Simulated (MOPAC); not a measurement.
# PM3 run of C5H8 (methylenecyclobutane)

Aim: the vertical ionisation energy of C5H8 (methylenecyclobutane) at PM3, from 2 runs. 

The calculation is run with MOPAC 23.2.5.

12 further runs of the same task are left out: 12 set aside as unsound or not needed.

## (1) The structure to begin with

The species is C5H8 (13 atoms), meant as a singlet with charge 0. SMILES: `C=C1CCC1`. Geometry: optimised at PM3.

Bond lengths: C1–C2 1.319 Å, C2–C3 1.508 Å, C3–C4 1.550 Å, C2–C5 1.508 Å, C4–C5 1.550 Å, C1–H6 1.085 Å, C1–H7 1.085 Å, C3–H8 1.101 Å, C3–H9 1.101 Å, C4–H10 1.099 Å, C4–H11 1.099 Å, C5–H12 1.101 Å, C5–H13 1.101 Å. Some angles: C1–C2–C3 133.7°, C1–C2–C5 133.7°, C3–C2–C5 92.5°, C2–C3–C4 89.0°, C3–C4–C5 89.4°, C2–C5–C4 89.0°, C2–C1–H6 122.5°, C2–C1–H7 122.5°, C2–C3–H8 114.7°, C2–C3–H9 114.7°.

## (2) Vibrational wavenumbers at PM3

The input, job.mop:

```
PM3 THERMO SINGLET FORCE AUX(PRECISION=6) T=10M THREADS=1
methylenecyclobutane

C     -0.837376 1     1.767980 1     0.371235 1
C     -0.283121 1     0.595556 1     0.128245 1
C     -0.465679 1    -0.784631 1     0.708653 1
C      0.617857 1    -1.309621 1    -0.266836 1
C      0.775764 1     0.122841 1    -0.836307 1
H     -1.603761 1     1.904705 1     1.127400 1
H     -0.560332 1     2.666757 1    -0.170326 1
H     -1.469585 1    -1.213217 1     0.567898 1
H     -0.215185 1    -0.870683 1     1.776910 1
H      0.264541 1    -2.058003 1    -0.990283 1
H      1.517268 1    -1.716186 1     0.216986 1
H      0.512727 1     0.235864 1    -1.899020 1
H      1.766946 1     0.578251 1    -0.689818 1
```

Run with:

```console
mopac job.mop
```

job.out:

```text
MOPAC v23.2.5
PM3 CALCULATION RESULTS
[...]
           Empirical Formula: C5 H8  =    13 atoms
      MOLECULAR POINT GROUP   :   C2v
[...]
 DIPOLE           X         Y         Z       TOTAL
 POINT-CHG.     0.348     0.000    -0.000     0.348
 HYBRID        -0.052    -0.000    -0.000     0.052
 SUM            0.296    -0.000    -0.000     0.296
          GRADIENT NORM =   0.03656
[...]
          ZERO POINT ENERGY      71.980 KCAL/MOL
[...]
 FREQUENCY           160.46         C  4 -- C  5         +15.7% (377.6%)      0.0%
[...]
 FREQUENCY           350.81         C  1 -- C  2         +19.1% (194.6%)      0.0%
[...]
 FREQUENCY          3099.05         C  3 -- H  8         +24.3% ( 49.0%)     97.0%
[...]
 FREQUENCY          3113.34         C  4 -- H 10         +48.9% ( 69.3%)     97.1%
[...]
 FREQUENCY          3142.23         C  1 -- H  7         +49.1% ( 70.1%)     95.2%
[...]
 FREQUENCY          3146.21         C  1 -- H  6         +49.4% ( 72.0%)     97.0%
[...]
   TEMP. (K)   PARTITION FUNCTION   H.O.F.    ENTHALPY  HEAT CAPACITY ENTROPY
                                   KCAL/MOL   CAL/MOLE    CAL/K/MOL  CAL/K/MOL
 298.00  VIB.     0.3187D+01                  1296.0658    12.2669     6.6523
         ROT.     0.3335D+05                   888.2803     2.9808    23.6772
         INT.     0.1063D+06                  2184.3461    15.2477    30.3295
         TRA.     0.5435D+27                  1480.4672     4.9680    38.5714
         TOT.                       19.599    3664.8133    20.2157    68.9009
 200.00  VIB.     0.1713D+01                   423.1074     5.8550     3.1851
         ROT.     0.1834D+05                   596.1613     2.9808    22.4885
[...]
           FORCE CONSTANT IN CARTESIAN COORDINATES (Millidynes/A)
    ATOM   CHEMICAL       X               Y               Z
   NUMBER   SYMBOL  FORCE CONSTANT  FORCE CONSTANT  FORCE CONSTANT
      1       C       15.679031        9.025107        1.938045
      2       C       18.275838        7.019382        2.600613
      3       C        6.261151       10.244177        8.283895
      4       C        9.925874        5.746855        8.593527
      5       C        6.261080       10.244247        8.283895
      6       H        2.008990        4.081455        0.332500
      7       H        2.009448        4.080997        0.332499
      8       H        0.637376        2.217654        3.683188
      9       H        0.637379        2.218515        3.682324
     10       H        2.264862        0.658205        3.724199
[...]
 * JOB ENDED NORMALLY *
[...]
```

Wall time 0.14 s (1 thread of Arm Neoverse N1, shared host).

## (3) The doublet cation: the energy at PM3

The input, input.mop:

```
PM3 DISP CHARGE=1 1SCF DOUBLET UHF AUX(PRECISION=6) THREADS=1
C5H8, PM3

C     -0.837376 +1     1.767980 +1     0.371235 +1
C     -0.283121 +1     0.595556 +1     0.128245 +1
C     -0.465679 +1    -0.784631 +1     0.708653 +1
C      0.617857 +1    -1.309621 +1    -0.266836 +1
C      0.775764 +1     0.122841 +1    -0.836307 +1
H     -1.603761 +1     1.904705 +1     1.127400 +1
H     -0.560332 +1     2.666757 +1    -0.170326 +1
H     -1.469585 +1    -1.213217 +1     0.567898 +1
H     -0.215185 +1    -0.870683 +1     1.776910 +1
H      0.264541 +1    -2.058003 +1    -0.990283 +1
H      1.517268 +1    -1.716186 +1     0.216986 +1
H      0.512727 +1     0.235864 +1    -1.899020 +1
H      1.766946 +1     0.578251 +1    -0.689818 +1
```

Run with:

```console
mopac input.mop
```

input.out, shortened:

```text
MOPAC v23.2.5
PM3 CALCULATION RESULTS
[...]
           Empirical Formula: C5 H8  =    13 atoms
      MOLECULAR POINT GROUP   :   C2v
[...]
     SCF FIELD WAS ACHIEVED
[...]
                              SUM =        239.97764 KCAL/MOL = FINAL HEAT OF FORMATION
          TOTAL ENERGY            =       -705.45705 EV
          ELECTRONIC ENERGY       =      -2798.31140 EV
          CORE-CORE REPULSION     =       2092.85435 EV
          COSMO AREA              =        118.94 SQUARE ANGSTROMS
          COSMO VOLUME            =        105.08 CUBIC ANGSTROMS
          IONIZATION POTENTIAL    =         16.481715 EV
          ALPHA SOMO LUMO (EV)    =        -16.482 -6.428
          BETA  SOMO LUMO (EV)    =        -17.065 -9.256
          NO. OF ALPHA ELECTRONS  =         14
          NO. OF BETA  ELECTRONS  =         13
          MOLECULAR WEIGHT        =         68.1182         POINT GROUP:  C2v
[...]
                             CARTESIAN COORDINATES
   1    C       -0.837376000     1.767980000     0.371235000
[...]
              NET ATOMIC CHARGES AND DIPOLE CONTRIBUTIONS
  ATOM NO.   TYPE          CHARGE      No. of ELECS.   s-Pop       p-Pop
    1          C           0.181193        3.8188     1.19426     2.62455
    2          C           0.121411        3.8786     1.25102     2.62757
    3          C          -0.116685        4.1167     1.17924     2.93744
    4          C          -0.096780        4.0968     1.17650     2.92028
    5          C          -0.116736        4.1167     1.17925     2.93749
    6          H           0.119527        0.8805     0.88047
    7          H           0.119512        0.8805     0.88049
    8          H           0.143354        0.8566     0.85665
    9          H           0.143347        0.8567     0.85665
   10          H           0.107568        0.8924     0.89243
   11          H           0.107581        0.8924     0.89242
   12          H           0.143351        0.8566     0.85665
[...]
 DIPOLE           X         Y         Z       TOTAL
 POINT-CHG.    -1.119     2.367     0.491     2.664
 HYBRID        -0.126     0.266     0.055     0.299
 SUM           -1.245     2.633     0.546     2.963
[...]
                    (S**2)  =    0.759408
[...]
 * JOB ENDED NORMALLY *
[...]
```

It took 0.04 s on 1 thread of Arm Neoverse N1, shared host.

## (4) What came out

Level: PM3.

| quantity | value |
| --- | --- |
| run 2, PM3: heat of formation | 19.6 kcal/mol |
| run 2, PM3: lowest harmonic wavenumber | 160 cm⁻¹ |
| run 2, PM3: highest harmonic wavenumber | 3146 cm⁻¹ |
| run 2, PM3: zero-point energy | 301.2 kJ/mol |
| doublet cation: total energy | -25.92507 Eh |
| doublet cation: HOMO energy (over α and β) | -16.48 eV |
| doublet cation: LUMO energy (over α and β) | -9.26 eV |
| doublet cation: heat of formation | 240.0 kcal/mol |
| doublet cation: ⟨S²⟩ | 0.759 |
| vertical ionisation energy (to the doublet cation) | 9.557 eV |

In words: Removing an electron at fixed nuclei costs 9.56 eV (220 kcal/mol). All 33 modes (run 2, PM3) are real, so the shape is a minimum at this level.
